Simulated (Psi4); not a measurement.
# C2H3Cl (SMILES C=CCl): B3LYP/6-311G(d,p) (sweep point 6)

Aim: the vertical electron affinity of C2H3Cl at B3LYP/6-311G** (sweep point 6), from 2 runs. Input form: a Python script.

The calculation is run with Psi4 1.11.

## (1) The molecule

C2H3Cl has 6 atoms, charge 0, and is taken as a singlet. SMILES: `C=CCl`. The shape is that of a PBE0-D4/def2-TZVP optimisation.

Bond lengths: C1–C2 1.320 Å, C2–Cl3 1.721 Å, C1–H4 1.083 Å, C1–H5 1.083 Å, C2–H6 1.083 Å. Angles: C1–C2–Cl3 123.5°, C1–C2–H6 123.6°, Cl3–C2–H6 112.9°, C2–C1–H4 122.1°, C2–C1–H5 119.4°, H4–C1–H5 118.4°.

## (2) A single-point energy at B3LYP/6-311G(d,p) (sweep point 6)

calc.py reads:

```python
import psi4

psi4.set_memory('1600 MB')
psi4.set_num_threads(1)
psi4.set_output_file('c2h3cl.out', False)

molecule = psi4.geometry("""
0 1
C     -0.461860     0.202020    -0.539180
C      0.378470    -0.011560     0.455830
Cl     0.897380    -1.579540     0.939640
H     -0.883050    -0.607730    -1.121290
H     -0.744690     1.217510    -0.788270
H      0.813760     0.779300     1.053260
symmetry c1
""")

options = {'basis': '6-311G**', 'puream': True, 'scf_type': 'pk', 'dft_radial_points': 99, 'dft_spherical_points': 590}
psi4.set_options(options)

result, w = psi4.energy("b3lyp", return_wfn=True)
print(f'total energy {result:.8f} hartree = {result * 27.211386:.5f} eV')
```

The run is started by

```bash
$ python calc.py
```

c2h3cl.out:

```text
[...]
  Running in c1 symmetry.
[...]
  Nuclear repulsion =   89.268856973997785
[...]
  Multiplicity = 1
[...]
  Nalpha       = 16
  Nbeta        = 16
[...]
    Number of basis functions: 80
[...]
   @RKS iter   1:  -537.97836638919375   -1.01519e-01   8.88465e-03 ADIIS/DIIS
[...]
   @RKS iter   9:  -538.23732529976076   -6.86111e-09   1.88093e-07 DIIS
[...]
    Orbital Energies [Eh]
    ---------------------
    Doubly Occupied:
       1A   -101.559810     2A    -10.237142     3A    -10.184722
       4A     -9.474533     5A     -7.238855     6A     -7.229656
       7A     -7.229035     8A     -0.886165     9A     -0.758630
      10A     -0.590896    11A     -0.497033    12A     -0.459896
      13A     -0.392760    14A     -0.376555    15A     -0.320685
      16A     -0.270317
[...]
  @RKS Final Energy:  -538.23732529976076
   => Energetics <=
    Nuclear Repulsion Energy =             89.2688569739977851
    One-Electron Energy =                -916.4780442170358583
    Two-Electron Energy =                 321.3912091399999440
    DFT Exchange-Correlation Energy =     -32.4193471967226401
    Empirical Dispersion Energy =           0.0000000000000000
    VV10 Nonlocal Energy =                  0.0000000000000000
    Total Energy =                       -538.2373252997607551
[...]
 Multipole Moments:
 ------------------------------------------------------------------------------------
     Multipole            Electronic (a.u.)      Nuclear  (a.u.)        Total (a.u.)
 ------------------------------------------------------------------------------------
 L = 1.  Multiply by 2.5417464519 to convert [e a0] to [Debye]
 Dipole X            :          2.2836147           -2.4890928           -0.2054781
 Dipole Y            :         -3.7955391            4.3255982            0.5300591
 Dipole Z            :          2.4115419           -2.6113827           -0.1998407
 Magnitude           :                                                    0.6025946
[...]
```

Standard output:

```text
total energy -538.23732530 hartree = -14646.18362 eV
```

Wall time 13 s (1 thread of Intel Xeon at 2.70GHz, shared host); peak memory 0.93 GiB.

## (3) The doublet anion, same level

job.py reads:

```python
import psi4

psi4.set_memory('1600 MB')
psi4.set_num_threads(1)
psi4.set_output_file('run.log', False)

molecule = psi4.geometry("""
-1 2
C     -0.461860     0.202020    -0.539180
C      0.378470    -0.011560     0.455830
Cl     0.897380    -1.579540     0.939640
H     -0.883050    -0.607730    -1.121290
H     -0.744690     1.217510    -0.788270
H      0.813760     0.779300     1.053260
symmetry c1
""")

options = {'basis': '6-311G**', 'reference': 'uks', 'puream': True, 'scf_type': 'pk', 'dft_radial_points': 99, 'dft_spherical_points': 590, 'maxiter': 100}
psi4.set_options(options)

energy_value, wavefunction = psi4.energy("b3lyp", molecule=molecule, return_wfn=True)
print('E =', round(energy_value, 9))
```

The run is started by

```bash
$ python job.py
```

run.log:

```text
[...]
  Running in c1 symmetry.
[...]
  Nuclear repulsion =   89.268856973997785
[...]
  Multiplicity = 2
[...]
  Nalpha       = 17
  Nbeta        = 16
[...]
    Number of basis functions: 80
[...]
   @UKS iter   1:  -537.62830301957888    2.48544e-01   1.24974e-02 DIIS/ADIIS
[...]
   @UKS iter  10:  -538.15909864558409   -4.92281e-08   6.58420e-07 DIIS
[...]
   @S^2 Observed:                7.530225576E-01
[...]
    Orbital Energies [Eh]
    ---------------------
    Alpha Occupied:
       1A   -101.334953     2A     -9.931417     3A     -9.885767
       4A     -9.249621     5A     -7.012572     6A     -7.005399
       7A     -7.005192     8A     -0.647159     9A     -0.493047
      10A     -0.336672    11A     -0.241276    12A     -0.197758
      13A     -0.149325    14A     -0.140239    15A     -0.099248
      16A     -0.029357    17A      0.169890
    Alpha Virtual:
      18A      0.246600    19A      0.253765    20A      0.273358
      21A      0.315695    22A      0.443304    23A      0.474370
      24A      0.478314    25A      0.528403    26A      0.546181
[...]
  @UKS Final Energy:  -538.15909864558409
   => Energetics <=
    Nuclear Repulsion Energy =             89.2688569739977851
    One-Electron Energy =                -924.3309288987804848
    Two-Electron Energy =                 329.5685512598444120
    DFT Exchange-Correlation Energy =     -32.6655779806458284
    Empirical Dispersion Energy =           0.0000000000000000
    VV10 Nonlocal Energy =                  0.0000000000000000
    Total Energy =                       -538.1590986455840948
[...]
 Multipole Moments:
 ------------------------------------------------------------------------------------
     Multipole            Electronic (a.u.)      Nuclear  (a.u.)        Total (a.u.)
 ------------------------------------------------------------------------------------
 L = 1.  Multiply by 2.5417464519 to convert [e a0] to [Debye]
 Dipole X            :          3.0617432           -2.4890928            0.5726504
 Dipole Y            :         -4.9899428            4.3255982           -0.6643446
 Dipole Z            :          3.2422546           -2.6113827            0.6308719
 Magnitude           :                                                    1.0804081
[...]
```

On the terminal:

```text
E = -538.159098646
```

Wall time 18 s (1 thread of Intel Xeon at 2.70GHz, shared host); peak memory 0.93 GiB.

## (4) Outcome

At B3LYP/6-311G** (sweep point 6):

```
                                         quantity          value
                     singlet C2H3Cl: total energy  -538.23733 Eh
                    singlet C2H3Cl: dipole moment         1.53 D
                      singlet C2H3Cl: HOMO energy       -7.36 eV
                      singlet C2H3Cl: LUMO energy       -0.36 eV
                    singlet C2H3Cl: HOMO–LUMO gap        7.00 eV
                      doublet anion: total energy  -538.15910 Eh
doublet anion: HOMO energy (highest over α and β)        4.62 eV
 doublet anion: LUMO energy (lowest over α and β)        6.71 eV
                              doublet anion: ⟨S²⟩          0.753
vertical electron affinity (to the doublet anion)      -2.129 eV
```

What this shows: The anion lies 2.13 eV (205 kJ/mol) above the neutral: the electron isn't bound at this level, and such a value depends on the basis. Without diffuse functions anions come out too high. The HOMO (doublet anion) lies at positive energy, 4.62 eV; only total energies tell whether the electron is bound.
